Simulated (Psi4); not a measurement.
# BCl (SMILES [B]Cl): wB97M-V/cc-pVTZ (sweep point 3)

Aim: the vertical electron affinity of BCl at wB97M-V/cc-pVTZ (sweep point 3), from 2 runs. 

The calculation is run with Psi4 1.11.

### 1 The structure to begin with

BCl: 2 atoms, total charge 0, spin state singlet. SMILES: `[B]Cl`. Geometry: relaxed at PBE0-D4/def2-TZVP.

Bond lengths: B1–Cl2 1.718 Å.

### 2 The energy at wB97M-V/cc-pVTZ (sweep point 3)

Input file job.dat:

```
memory 1.6 GB

molecule system {
  0 1
  B      0.00000000     0.00000000    -0.13163832
  Cl     0.00000000     0.00000000     3.11462770
  units bohr
  symmetry c1
}

set basis cc-pVTZ
set puream true
set scf_type pk
set dft_radial_points 99
set dft_spherical_points 590

energy("wb97m-v")
```

Started as:

```sh
$ psi4 job.dat job.out -n 1
```

job.out, shortened:

```text
[...]
  Running in c1 symmetry.
[...]
  Nuclear repulsion =   26.183929313346905
[...]
  Multiplicity = 1
[...]
  Nalpha       = 11
  Nbeta        = 11
[...]
    Number of basis functions: 64
[...]
   @RKS iter   1:  -484.97192233371851   -4.15795e-01   2.31856e-03 ADIIS/DIIS
[...]
   @RKS iter   7:  -484.98226097944610   -9.26332e-08   8.75123e-07 DIIS
[...]
    Orbital Energies [Eh]
    ---------------------
    Doubly Occupied:
       1A   -101.934473     2A     -9.694728     3A     -7.395368
       4A     -7.393190     5A     -7.393190     6A     -7.009467
       7A     -1.007095     8A     -0.612136     9A     -0.488419
      10A     -0.488419    11A     -0.355479
[...]
  @RKS Final Energy:  -484.98226097944610
   => Energetics <=
    Nuclear Repulsion Energy =             26.1839293133469049
    One-Electron Energy =                -719.4033092940287588
    Two-Electron Energy =                 232.7401306833470187
    DFT Exchange-Correlation Energy =     -24.5953780538279254
    Empirical Dispersion Energy =           0.0000000000000000
    VV10 Nonlocal Energy =                  0.0923663717167322
    Total Energy =                       -484.9822609794460391
[...]
 Multipole Moments:
 ------------------------------------------------------------------------------------
     Multipole            Electronic (a.u.)      Nuclear  (a.u.)        Total (a.u.)
 ------------------------------------------------------------------------------------
 L = 1.  Multiply by 2.5417464519 to convert [e a0] to [Debye]
 Dipole X            :          0.0000000            0.0000000            0.0000000
 Dipole Y            :         -0.0000000            0.0000000           -0.0000000
 Dipole Z            :         -0.2725509            0.8694190            0.5968681
 Magnitude           :                                                    0.5968681
[...]
```

It took 9.9 s on 1 thread of Intel Xeon Platinum 8488C (Sapphire Rapids), shared host; peak memory 0.94 GiB.

### 3 The doublet anion at the same level

Input file bcl.inp:

```
memory 1600 mb

molecule geom {
  -1 2
  B      0.00000000     0.00000000    -0.13163832
  Cl     0.00000000     0.00000000     3.11462770
  units au
  symmetry c1
}

set {
  reference            uks
  puream               true
  scf_type             pk
  dft_radial_points    99
  dft_spherical_points 590
  maxiter              100
}

energy_value, wavefunction = energy('wb97m-v/cc-pVTZ', return_wfn=True)
print_variables()
```

Started as:

```sh
$ psi4 bcl.inp bcl.out -n 1
```

bcl.out, shortened:

```text
[...]
  Running in c1 symmetry.
[...]
  Nuclear repulsion =   26.183929313346905
[...]
  Multiplicity = 2
[...]
  Nalpha       = 12
  Nbeta        = 11
[...]
    Number of basis functions: 64
[...]
   @UKS iter   1:  -484.88183874881440   -3.25712e-01   4.83591e-03 DIIS/ADIIS
[...]
   @UKS iter   8:  -484.95758603606185   -6.77904e-08   5.94651e-07 DIIS
[...]
   @S^2 Observed:                7.516260053E-01
[...]
    Orbital Energies [Eh]
    ---------------------
    Alpha Occupied:
       1A   -101.671224     2A     -9.432654     3A     -7.133255
       4A     -7.131765     5A     -7.130950     6A     -6.682730
       7A     -0.749491     8A     -0.355868     9A     -0.245708
      10A     -0.241611    11A     -0.095344    12A      0.036159
    Alpha Virtual:
      13A      0.255843    14A      0.333977    15A      0.460421
      16A      0.467373    17A      0.468070    18A      0.496277
      19A      0.616951    20A      0.635937    21A      0.636002
      22A      0.650277    23A      0.652747    24A      0.716470
      25A      0.723583    26A      0.841848    27A      0.843522
[...]
  @UKS Final Energy:  -484.95758603606185
   => Energetics <=
    Nuclear Repulsion Energy =             26.1839293133469049
    One-Electron Energy =                -725.2124422884826345
    Two-Electron Energy =                 238.6755710578651701
    DFT Exchange-Correlation Energy =     -24.6996463522056118
    Empirical Dispersion Energy =           0.0000000000000000
    VV10 Nonlocal Energy =                  0.0950022334143434
    Total Energy =                       -484.9575860360618549
[...]
 Multipole Moments:
 ------------------------------------------------------------------------------------
     Multipole            Electronic (a.u.)      Nuclear  (a.u.)        Total (a.u.)
 ------------------------------------------------------------------------------------
 L = 1.  Multiply by 2.5417464519 to convert [e a0] to [Debye]
 Dipole X            :         -0.0000000            0.0000000           -0.0000000
 Dipole Y            :         -0.0000000            0.0000000           -0.0000000
 Dipole Z            :          1.4582549            0.8694190            2.3276739
 Magnitude           :                                                    2.3276739
[...]
```

Run time: 13 s. Hardware: 1 thread of Intel Xeon Platinum 8488C (Sapphire Rapids), shared host; peak memory 0.94 GiB.

### 4 Summary of results

At wB97M-V/cc-pVTZ (sweep point 3):

| quantity | value |
| --- | --- |
| singlet BCl: total energy | -484.98226 Eh |
| singlet BCl: dipole moment | 1.52 D |
| singlet BCl: HOMO energy | -9.67 eV |
| singlet BCl: LUMO energy | 0.34 eV |
| singlet BCl: HOMO–LUMO gap | 10.01 eV |
| doublet anion: total energy | -484.95759 Eh |
| doublet anion: HOMO energy (highest over α and β) | 0.98 eV |
| doublet anion: LUMO energy (lowest over α and β) | 6.96 eV |
| doublet anion: ⟨S²⟩ | 0.752 |
| vertical electron affinity (to the doublet anion) | -0.671 eV |

**Reading.** The anion lies 0.67 eV (64.8 kJ/mol) above the neutral: the electron isn't bound at this level, and such a value depends on the basis. Without diffuse functions anions come out too high. The HOMO (doublet anion) lies at positive energy, 0.98 eV; only total energies tell whether the electron is bound.
